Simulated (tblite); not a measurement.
# C3H6O2 (methyl acetate) at GFN2-xTB

Aim: the vertical singlet–triplet gap of C3H6O2 (methyl acetate) at GFN2-xTB, from 2 runs. 

The calculation is run with tblite 0.8.0.

19 further runs of the same task are left out: 19 set aside as unsound or not needed.

## Step 1: The molecule

C3H6O2 has 11 atoms, charge 0, and is taken as a singlet. As SMILES, `COC(C)=O`. The shape is that of a PBE0-D4/def2-TZVP optimisation. This is one conformer, not always the lowest.

Bond lengths: C1–O2 1.423 Å, O2–C3 1.341 Å, C3–C4 1.498 Å, C3–O5 1.201 Å, C1–H6 1.091 Å, C1–H7 1.091 Å, C1–H8 1.088 Å, C4–H9 1.092 Å, C4–H10 1.087 Å, C4–H11 1.092 Å. Some angles: C1–O2–C3 115.2°, O2–C3–C4 111.1°, O2–C3–O5 123.3°, C4–C3–O5 125.6°, O2–C1–H6 110.7°, O2–C1–H7 110.7°, O2–C1–H8 105.9°, C3–C4–H9 109.9°, C3–C4–H10 109.5°, C3–C4–H11 109.9°.

## Step 2: Energy and gradient at GFN2-xTB

run.py reads:

```python
import json
import numpy as np
from tblite.interface import Calculator

symbols = ["C", "O", "C", "C", "O", "H", "H", "H", "H", "H", "H"]
numbers = np.array([6, 8, 6, 6, 8, 1, 1, 1, 1, 1, 1])
positions = np.array([
    [-1.440600, 0.996700, 0.557900],
    [-0.644700, -0.165700, 0.353700],
    [0.525400, 0.044800, -0.267200],
    [1.284800, -1.235300, -0.432100],
    [0.892500, 1.128500, -0.632400],
    [-0.908700, 1.724200, 1.172600],
    [-1.693000, 1.462600, -0.395700],
    [-2.340700, 0.656000, 1.064800],
    [1.477000, -1.681300, 0.545500],
    [2.223600, -1.037600, -0.942800],
    [0.689800, -1.949800, -1.003900],
]) / 0.52917721

xtb = Calculator("GFN2-xTB", numbers, positions, charge=0, uhf=0)
xtb.set("accuracy", 0.1)
xtb.add("spin-polarization", 1.0)
wfn = xtb.singlepoint()

print(f"total energy: {wfn.get('energy') * 27.211386:.8f} eV")
eps = np.atleast_2d(wfn.get("orbital-energies")) * 27.211386
occ = np.atleast_2d(wfn.get("orbital-occupations"))
filled = occ.sum(axis=0) if eps.shape[0] == 1 else occ[0]
homo = np.nonzero(filled > 0.5)[0].max()
print("  MO   occupation   energy/eV")
for i in range(max(0, homo - 4), min(eps.shape[1], homo + 5)):
    print(f"{i + 1:4d} {filled[i]:10.4f} {eps[0, i]:12.4f}")
mu = wfn.get("dipole") * 2.541746
print(f"|mu|: {np.linalg.norm(mu):.4f} D, components " + " ".join(f"{c:.4f}" for c in mu))
q = wfn.get("charges")
g = wfn.get("gradient")
print("atom     charge      dE/dx        dE/dy        dE/dz   (Eh/bohr)")
for i, s in enumerate(symbols):
    print(f"{s:<2}{i + 1:<3} {q[i]:9.4f} {g[i, 0]:12.7f} {g[i, 1]:12.7f} {g[i, 2]:12.7f}")
print(f"gradient norm {np.linalg.norm(g):.6f} Eh/bohr")
out = {k: np.asarray(wfn.get(k)).tolist() for k in ("energy", "gradient", "charges", "dipole", "orbital-energies", "orbital-occupations")}
out.update(symbols=symbols, positions=(positions * 0.529177210903).tolist())
json.dump(out, open("results.json", "w"))
```

Launch:

```bash
$ python run.py
```

Standard output:

```text
------------------------------------------------------------
  cycle        total energy    energy error   density error
------------------------------------------------------------
      1     -17.42269323708  -1.7599092E+01   1.5322424E-01
      2     -17.60705425211  -1.8436102E-01   6.0643389E-02
      3     -17.61677338515  -9.7191330E-03   3.2989891E-02
      4     -17.61906055073  -2.2871656E-03   9.0081642E-03
      5     -17.61955493903  -4.9438830E-04   3.5890004E-03
      6     -17.61963941850  -8.4479471E-05   9.5812961E-04
      7     -17.61964072361  -1.3051075E-06   3.8314435E-04
      8     -17.61964107251  -3.4889996E-07   8.2899421E-05
      9     -17.61964110811  -3.5598962E-08   3.1834971E-05
     10     -17.61964111032  -2.2072300E-09   6.6514716E-06
     11     -17.61964111033  -1.7141844E-11   2.7897505E-06
     12     -17.61964111041  -8.0486728E-11   7.5291014E-07
------------------------------------------------------------

 total:                                   0.013 sec
total energy: -479.45485544 eV
  MO   occupation   energy/eV
  11     1.0000     -13.2994
  12     1.0000     -13.1300
  13     1.0000     -12.9704
  14     1.0000     -12.2474
  15     1.0000     -11.4393
  16     0.0000      -6.2428
  17     0.0000       0.4470
  18     0.0000       3.5706
  19     0.0000       3.7028
|mu|: 2.2082 D, components -1.1833 -1.6482 0.8715
atom     charge      dE/dx        dE/dy        dE/dz   (Eh/bohr)
C 1      0.0322    0.0021992    0.0025806   -0.0014917
O 2     -0.2651    0.0002865   -0.0040069    0.0005251
C 3      0.3617    0.0015330   -0.0008353   -0.0006471
C 4     -0.1469   -0.0021072    0.0065106   -0.0000436
O 5     -0.4057   -0.0003922   -0.0007153    0.0003248
H 6      0.0628   -0.0007779    0.0001553   -0.0001310
H 7      0.0628   -0.0003980    0.0002870    0.0006227
H 8      0.0680   -0.0000884   -0.0004347    0.0001101
H 9      0.0771    0.0001922   -0.0018262    0.0018947
H 10     0.0762    0.0006849    0.0005883   -0.0004454
H 11     0.0770   -0.0011319   -0.0023035   -0.0007185
gradient norm 0.009888 Eh/bohr
```

Wall time 0.36 s (1 thread of Intel Xeon at 2.50GHz (Skylake/Cascade Lake), shared host).

## Step 3: The triplet, same level

input.xyz reads:

```xyz
11

C     -1.440600     0.996700     0.557900
O     -0.644700    -0.165700     0.353700
C      0.525400     0.044800    -0.267200
C      1.284800    -1.235300    -0.432100
O      0.892500     1.128500    -0.632400
H     -0.908700     1.724200     1.172600
H     -1.693000     1.462600    -0.395700
H     -2.340700     0.656000     1.064800
H      1.477000    -1.681300     0.545500
H      2.223600    -1.037600    -0.942800
H      0.689800    -1.949800    -1.003900
```

run.py reads:

```python
import json
import numpy as np
from ase.io import read
from tblite.ase import TBLite
from ase.units import Hartree
from ase.units import Debye

system = read("input.xyz")
start = system.get_positions()

system.calc = TBLite(
    method="GFN2-xTB",
    multiplicity=3,
    accuracy=0.1,
    spin_polarization=1.0,
    verbosity=0,
)
print(f"Energy: {system.get_potential_energy() / Hartree:.6f} Eh")
print(f"Dipole: {np.linalg.norm(system.get_dipole_moment()) / Debye:.4f} D")
print("Charges:", np.round(system.get_charges(), 4))
print("Forces (eV/angstrom):")
for a, F in zip(system, system.get_forces()):
    print(f"{a.symbol:<2} {F[0]:11.6f} {F[1]:11.6f} {F[2]:11.6f}")
json.dump(dict(energy=system.get_potential_energy(), forces=system.get_forces().tolist(), dipole=system.get_dipole_moment().tolist(), charges=system.get_charges().tolist(),
               symbols=system.get_chemical_symbols(), start=start.tolist(), final=system.positions.tolist()), open("results.json", "w"))
```

Launch:

```bash
$ python run.py
```

Standard output:

```text
Energy: -17.426162 Eh
Dipole: 1.4156 D
Charges: [ 0.0396 -0.2771  0.2086 -0.0846 -0.2818  0.0513  0.0513  0.0712  0.0736
  0.074   0.0739]
Forces (eV/angstrom):
C     0.271840   -0.350554   -0.078704
O    -3.193272   -0.565609    1.693329
C    -0.684475   -5.567568    1.264948
C     0.622485   -0.644226   -0.197452
O     3.073798    7.111982   -2.728742
H     0.010342    0.070846    0.103377
H    -0.083252    0.039118   -0.084054
H     0.037797   -0.054764   -0.009281
H     0.075863   -0.016578    0.172636
H    -0.040492    0.038855    0.012831
H    -0.090633   -0.061502   -0.148889
```

Wall time 1.6 s (1 thread of Intel Xeon at 2.50GHz (Skylake/Cascade Lake), shared host); peak memory 0.087 GiB.

## Step 4: Outcome

Level: GFN2-xTB.

```
                                        quantity         value
                           singlet: total energy  -17.61964 Eh
                          singlet: dipole moment        2.21 D
                            singlet: HOMO energy     -11.44 eV
                            singlet: LUMO energy      -6.24 eV
                          singlet: HOMO–LUMO gap       5.20 eV
               singlet: largest force on an atom    0.352 eV/Å
                           triplet: total energy  -17.42616 Eh
                          triplet: dipole moment        1.42 D
               triplet: largest force on an atom    8.214 eV/Å
vertical energy of the triplet above the singlet      5.265 eV
```

**Reading.** At this shape the triplet lies 5.26 eV (508 kJ/mol) above the singlet. The largest force (singlet) is 0.35 eV/Å: the shape isn't a stationary point for this species at this level.
